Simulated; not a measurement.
# Zinc-blende HgS (metastable phase)

These are r²SCAN+rVV10 (PAW) values and carry that method's errors.

Run with plane-wave cutoff 560 eV, 10×10×10 k mesh, Fermi–Dirac smearing 0.01 eV, scalar-relativistic PAW data made under PBE.

Cell (relaxed at this level):

```cif
data_Hg4S4
_chemical_formula_sum 'Hg4 S4'
_space_group_name_H-M_alt 'F-43m'
_space_group_IT_number 216
_space_group_name_Hall 'F -4 2 3'
_cell_length_a 5.89498
_cell_length_b 5.89498
_cell_length_c 5.89498
_cell_angle_alpha 90.000
_cell_angle_beta 90.000
_cell_angle_gamma 90.000
loop_
_atom_site_label
_atom_site_type_symbol
_atom_site_symmetry_multiplicity
_atom_site_Wyckoff_symbol
_atom_site_fract_x
_atom_site_fract_y
_atom_site_fract_z
_atom_site_occupancy
Hg1 Hg 4 a 0.00000 0.00000 0.00000 1
S1 S 4 d 0.75000 0.75000 0.75000 1
```
(The calculation used a cell of 2 atoms; values per cell refer to that cell.)

```
Quantity                                       Value
------------------------------------------  --------
bulk modulus                                62.0 GPa
band gap                                        none
pressure derivative B′ of the bulk modulus       4.8
```

Spin–orbit coupling is not included; it can open a gap where bands touch, and shift volumes and moduli.

Static lattice: no zero-point or thermal effects.

Cost on a shared machine: about 110 core-seconds (a rough figure).
